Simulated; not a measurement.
Input file:

```yaml
crystal:
  periodic: [false, false, false]
  atoms:
    - {symbol: Si, position_ang: [-0.059431, -0.075543, 1.186169]}
    - {symbol: P, position_ang: [0.000062, 0.082118, -1.092438]}
    - {symbol: H, position_ang: [1.042869, 0.742228, 1.863440]}
    - {symbol: H, position_ang: [0.611225, -1.160729, -1.344782]}
basis:
  gaussian: {orbitals: def2-SVP}
magnetization: {spin_polarized: false, initial_magnetization: 3}
correlation: {method: sc_nevpt2, electrons: valence, active_space: {window: {electrons: 7, orbitals: 5}}}
scf: {lower_state_search: light}
```

```sh
$ dft run in.yaml --threads 1 --pin off --events-out ev --progress --plain --max-ram 2393MiB
```

Log:

```
431 factors; integrals over basis functions are off by at most 1.2e-3 eV
mean field evaluation 1: about -17156.7708 eV, gradient 9.1e0 eV
mean field evaluation 2: about -17156.7727 eV, gradient 9.1e0 eV
mean field evaluation 4: about -17157.7210 eV, gradient 1.3e0 eV
mean field evaluation 8: about -17157.7666 eV, gradient 4.7e-3 eV
mean field -17157.76662249 eV, -630.5362934245 hartree, gradient 3.4e-6 eV, S^2 3.750000; 0 other end points of the search recorded, 0 dependent functions left out
reference -17157.76662249 eV, -630.5362934245 hartree; 17, 14 occupied and 29, 32 virtual orbitals, 431 factors
state -17157.76910879 eV, -630.5363847945 hartree
state -17157.76910879 eV, -630.5363847945 hartree; corrected -17162.02490074 eV, -630.6927822639 hartree
Total energy: -17162.02490074 eV, -630.6927822639 hartree
```

Ran on 1 thread of Arm Neoverse V1, shared host: 1.7 s wall, 0.08 GiB peak host memory.
